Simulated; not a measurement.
System: rock-salt BaTe. Method: LC-ωPBE (plane waves, PAW).

From the output:

```
WARN output.stress: scf.exx.energy_threshold = 1e-6 eV is looser than the 2e-8 eV advised for a stress under a hybrid functional (1e-8 eV for each atom of the …
  ...
Crystal: 2 atoms, lattice volume = 86.497 Å³
Basis set: ecut = 460 eV, 1917 PW (Γ), exchange–correlation on 72×72×72 points (8 copies of the dense FFT grid, shifted against one another)
Bands: 17, of which v1, the nominal top of the filled ones, is band 13 counted from 1 (12 counted from 0)
Symmetry: 48 space group operations
Space group: Fm-3m (ITA 225), of the structure as read, at distance tolerance 4.4e-5 Å
k-points: 16 of 216
SCF iter   1: F=—  HF=-12933.135236 eV  |F-HF|=—  |Δ(HF+E_count)|=         —  Δρ=8.02e-4  dr2=1.29e-3
SCF iter   2: F=-12933.136181 eV  HF=-12933.136175 eV  |F-HF|=6.25e-6  |Δ(HF+E_count)|=   9.39e-4  Δρ=2.71e-4  dr2=5.53e-5
Crystal: 2 atoms, lattice volume = 86.497 Å³
Initial density: handed on by an earlier stage of this run
Functional: x = pbe(κ = 0.804, μ = 0.2195149727645171) + 1 (exact − pbe) at long range (ω = 0.7558904498503081 Å⁻¹), c = pbe(β = 0.06672455060314922)
  ...
Crystal: 2 atoms, lattice volume = 86.497 Å³
SCF 3 converged in 7 iterations: F = -12929.283783 eV  dr2 = 6.57e-12
Crystal: 2 atoms, lattice volume = 86.497 Å³
SCF iter   3: F=—  HF=-12929.283783 eV  |F-HF|=—  |Δ(HF+E_count)|=  2.02e-10  Δρ=4.15e-7  dr2=2.08e-10
SCF iter   4: F=-12929.283783 eV  HF=-12929.283783 eV  |F-HF|=7.28e-12  |Δ(HF+E_count)|=  3.82e-11  Δρ=1.11e-7  dr2=1.97e-11
SCF 4 converged in 4 iterations: F = -12929.283783 eV  dr2 = 1.97e-11
Free energy (F): -12929.283783 eV
Internal energy: -12929.283783 eV  (E = F + TS)
E sigma→0 (E₀):  -12929.283783 eV
Fermi energy:    6.641629 eV
--- Stress (GPa, compression-positive) ---
       -0.000325       0.000000      -0.000000
       -0.000000      -0.000325      -0.000000
       -0.000000      -0.000000      -0.000325
  P = ⅓ Tr σ = -0.0003 GPa (-0.003 kbar)
```

**Question.** Write an input file that could have produced this run (the log leaves some choices open).

**Answer.** This is not unique; one that fits is 
Input:
```yaml
crystal:
  lattice:
    - [0.0, 3.5101336227, 3.5101336227]
    - [3.5101336227, 0.0, 3.5101336227]
    - [3.5101336227, 3.5101336227, 0.0]
  atoms:
    - { symbol: Ba, position: [0.0, 0.0, 0.0] }
    - { symbol: Te, position: [0.5, 0.5, 0.5] }
basis:
  ecutwfc: 460
  ecutrho_ratio: 4
  xc_grid: 2
kpoints:
  mp_grid: { grid: [6, 6, 6] }
hamiltonian:
  xc: lc_wpbe
  dispersion: none
  pseudopotentials: { kind: paw }
scf:
  occupations: { method: fermi_dirac, width: 0.01 }
  convergence: { dr2_threshold: 0.0000000002 }
output:
  forces: true
  stress: true
  eigenvalues: true
```

The PAW data were made under PBE.
